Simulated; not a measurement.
# How the band gap of crystalline benzene C6H6 (Pbca) moves with the method

No measured value is used here.

```
level (code)     value (eV)
---------------  ----------
LDA           4.16
PBE           4.72
PBEsol        4.50
r²SCAN        4.79
```

Computed values are for a static lattice.  LDA, PBE, PBEsol, r²SCAN: the gap is read on the k mesh or supercell of the run alone and can be too large. LDA, PBE, PBEsol, r²SCAN: the cell comes from a level without a dispersion term, which matters for the spacing of layers, chains or molecules. Each level is taken at its own relaxed cell, and the volumes differ widely: 409 Å³ with LDA, 508 Å³ with PBEsol, 486 Å³ with r²SCAN and 626 Å³ with PBE. The gaps therefore differ through the packing of the molecules as well as through the functional itself. The program's density-functional and Hartree–Fock values are scalar-relativistic unless marked +SOC, with PAW data made under PBE.

The program is a code for electronic structure.
